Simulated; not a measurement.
**HCl ··· CO₂**

The pair of HCl (SMILES Cl, atoms 1–2) and CO₂ (SMILES O=C=O, atoms 3–5), both closed shells, in one local arrangement (a lower one may exist), relaxed at PBE0-D4/def2-TZVP:

Cl1  (-0.134, 0.354, -2.841)
H2  (0.021, -0.156, -1.676)
O3  (-0.088, 0.441, 2.536)
C4  (0.037, -0.064, 1.506)
O5  (0.164, -0.575, 0.474)
(Å)

Computed with an electronic-structure code (basis: def2-TZVPPD, with def2-QZVPPD for the basis limit); correlated methods freeze the cores. B3LYP uses VWN-RPA correlation. Extrapolation: Hartree–Fock as exp(−7.88 √X), correlation as X^−2.97. Interaction energies count from these two fragments, frozen as in the pair, with the counterpoise correction; negative means bound.

**Question.** What is the interaction energy by CCSD(T) at an estimated basis limit (MP2 extrapolated from triple and quadruple zeta, plus CCSD(T) − MP2 in triple zeta)? (Judge from chemistry; the value comes from the calculation.)

**Answer.** The calculation gives: -7.6 kJ/mol. Hartree–Fock alone gives -3.1 kJ/mol at the basis limit. It counts from the two fragments frozen as in the pair.

The same quantity by other methods in triple zeta, and each one's difference from that estimate:
```tsv
method	E_int (kJ/mol)	difference
PBE-D4	-8.2	-0.5
revPBE-D4	-6.6	1.1
BLYP-D4	-7.2	0.4
r2SCAN-D4	-7.1	0.5
B97M-V	-7.7	0.0
PBE0-D4	-7.8	-0.2
B3LYP-D4	-7.7	-0.1
HSE06-D4	-7.9	-0.2
wB97X-V	-7.3	0.4
wB97M-V	-7.0	0.6
B2PLYP	-6.1	1.6
HF	-3.1	4.6
MP2	-7.4	0.3
CCSD	-6.0	1.6
CCSD(T)	-6.7	0.9
```
Differences are method less estimate.

**Question.** Which atoms make the shortest contact between the fragments?

**Answer.** H2 and O5, 2.19 Å apart.

Basis-set superposition shift (counterpoise-corrected less uncorrected): CCSD(T) 1.8; MP2 1.8; HF 0.2; PBE0-D4 0.3; wB97M-V 0.2 kJ/mol.

T1 diagnostic: at most 0.019.

For scale, one of the runs: CCSD(T)/def2-TZVPPD, 185 basis functions, launched by `dft run in.yaml --threads 2 --pin off --events-out ev --progress --plain --max-ram 5222MiB`. Hardware: 2 CPU threads of an Arm Neoverse V1, shared host. Wall time 45 s; peak host memory 1.9 GiB.
